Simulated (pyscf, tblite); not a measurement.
# Routes from H₃C–CH(F)–F

Candidate steps break at most two bonds and form at most two. Each was searched with GFN2-xTB (tblite) first. Single points on ωB97X-D3(BJ)/def2-SVP structures (PySCF, gas phase). Correlated levels are frozen-core, on RHF or UHF. ΔMP2 is the change of the MP2 total energy from the triple- to the quadruple-zeta basis. Energies: CCSD(T)/def2-TZVPP + ΔMP2(QZVPP), kcal/mol, from the reactant's lowest minimum found, singlet surface.

```csv
products,type,ΔE‡,ΔE,ΔG‡ 298 K,ΔG‡ 900 K,ν‡ (cm⁻¹)
H₂C=CH–F + HF,elimination,69.3,+24.2,64.1,62.9,1838i
F–C:–F [singlet] + CH₄,"1,1-elimination",96.4,+59.6,91.2,88.8,1447i
```

Candidates for which no direct saddle was found, with how the search ended (this doesn't prove that none exists):
- F–CH₂–CH₂–F: search ended on a saddle between other species
- H₃C–C:–F + HF: products over 85 kcal/mol up at GFN2-xTB; not searched further

Plain bond fissions and candidates not yet searched are not listed, and one of them may be faster. Each barrier is that of the saddle found; lower ones may exist. The CCSD(T) − MP2 part came from the unnamed code, without density fitting, on the same reference.
